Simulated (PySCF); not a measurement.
**Shifts of the heteroatoms**

Geometry:
| atom | x (Å) | y (Å) | z (Å) |
| --- | --- | --- | --- |
| C1 | 0.015 | 0.779 | 0.002 |
| C2 | 1.085 | -0.145 | 0.036 |
| N3 | 0.639 | -1.369 | 0.013 |
| O4 | -0.707 | -1.304 | -0.037 |
| C5 | -1.085 | -0.024 | -0.043 |
| H6 | 0.061 | 1.847 | 0.009 |
| H7 | 2.137 | 0.047 | 0.077 |
| H8 | -2.136 | 0.179 | -0.081 |

Theory: J: B3LYP/pcJ-1, NMR shieldings at PBE0/pcSseg-1/GIAO, GFN2-xTB geometry, in PySCF 2.14.0 with density-fitted response routines (non-relativistic Hamiltonian, single conformer, no solvent model).

(1) What are the ¹⁵N shifts?

(2) What are the ¹⁷O shifts?

## Answers

(1) 
```csv
atoms,environment,σ (ppm),δ (ppm)
N3,pyridine-type nitrogen of an azole,-156.2,-4.2
```

Shieldings were converted by a linear fit to measured shifts: ¹⁵N (scatter 6.3 ppm rms vs CH3NO2, solution or neat liquid). A few per cent of atoms miss by over 2 rms, more outside the fitted compound classes. Couplings are scaled by factors fitted to measured values: ³J(H,H) × 0.92 (rms 0.5 Hz); all others are unscaled and can be 10–30 % off.

Couplings (the largest are listed; each averaged over equivalent pairs): ¹J(N3,O4) = -45.5 Hz, ¹J(C2,N3) = 4.4 Hz, ²J(N3,H7) = -16.6 Hz, ²J(N3,C5) = 2.2 Hz, ²J(C1,N3) = 1.5 Hz, ³J(N3,H6) = -1.2 Hz. Signs are for ¹⁵N, whose magnetogyric ratio is negative.

On a 500 MHz spectrometer ¹⁵N resonates near 50.7 MHz, so 1 ppm is 50.7 Hz.

(2) 
| atoms | environment | σ (ppm) | δ (ppm) |
| --- | --- | --- | --- |
| O4 | aromatic ring oxygen | -74.3 | 334.4 |

Shieldings were converted by a linear fit to measured shifts: ¹⁷O (scatter 10.7 ppm rms, 12.2 ppm with the 3 outliers that the fit left out vs liquid water, solution or neat liquid). Occasional misses reach two or three times the rms, and more in compound classes unlike the fitted ones. Couplings are scaled by factors fitted to measured values: ³J(H,H) × 0.92 (rms 0.5 Hz); all others are unscaled and can be 10–30 % off.

Couplings (the largest are listed; each averaged over equivalent pairs; quadrupolar broadening usually hides them): ¹J(N3,O4) = -45.5 Hz, ¹J(O4,C5) = 37.3 Hz, ²J(O4,H8) = -21.3 Hz, ²J(C2,O4) = 6.0 Hz, ²J(C1,O4) = -2.7 Hz, ³J(O4,H7) = -8.9 Hz, ³J(O4,H6) = -4.1 Hz.

On a 500 MHz spectrometer ¹⁷O resonates near 67.8 MHz, so 1 ppm is 67.8 Hz.

Wall-clock times with 8 atoms in the input: PBE0/pcSseg-1 NMR shielding, 5.2 s; B3LYP/pcJ-1 indirect spin-spin coupling, 16 s. They ran on one thread (processor not recorded). The times give a sense of scale, and aren't a controlled comparison.
